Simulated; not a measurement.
# Volume per atom (Å³) in related cells

A. Hf (hcp, P6₃/mmc)
B. Ta (bcc, Im-3m)
C. W (bcc, Im-3m)
D. Re (hcp, P6₃/mmc)
E. Os (hcp, P6₃/mmc)
F. Ir (fcc, Fm-3m)
G. Pt (fcc, Fm-3m)

Plane-wave PAW calculations with the program, its PAW set soft_1. Each column's cells are at rest at that level. The structures are the rest points that the relaxations reached, not proven lowest.

| cell | PBE | r2SCAN (own geometry) |
|---|---|---|
| A | 22.55 | 22.36 |
| B | 18.31 | 18.07 |
| C | 16.14 | 15.92 |
| D | 14.96 | 14.70 |
| E | 14.28 | 14.03 |
| F | 14.51 | 14.22 |
| G | 15.67 | 15.31 |

With PBE the value is lowest for E and highest for A. With r2SCAN (own geometry) the value is lowest for E and highest for A.
